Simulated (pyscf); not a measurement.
One multi-bond step on the singlet surface with elements of a group swapped. ωB97M-D3(BJ)/def2-TZVP, eV, from the separated reactants. PySCF, gas phase, ωB97X-D3(BJ)/def2-SVP geometries.

```
step                                          barrier  reaction energy  imaginary mode (i cm⁻¹)
--------------------------------------------  -------  ---------------  -----------------------
SnH₂ [singlet] + SnH₄ + H₂ -> H₃Sn–SnH₃ + H₂        ?                ?                     1167
SnH₂ [singlet] + GeH₄ + H₂ -> H₃Ge–SnH₃ + H₂     1.63            -1.17                     1313
```

Problem. Fill in the missing entries.

Solution. 
- SnH₂ [singlet] + SnH₄ + H₂ -> H₃Sn–SnH₃ + H₂, barrier: 1.35
- SnH₂ [singlet] + SnH₄ + H₂ -> H₃Sn–SnH₃ + H₂, reaction energy: -1.37

Row 1: On the reactant side the descent ends in an adduct with a Sn–Sn contact (not fully relaxed), 0.50 eV under the separated species and 1.37 eV under the saddle at ωB97X-D3(BJ)/def2-TZVP. Row 2: On the reactant side the descent ends in a bound adduct, 0.39 eV under the separated species and 1.65 eV under the saddle at ωB97X-D3(BJ)/def2-TZVP. Each row is the saddle that its search found. Elements up to Kr have no core potential and no relativistic terms here. Elements past Kr carry the def2 core potentials, without spin-orbit coupling.
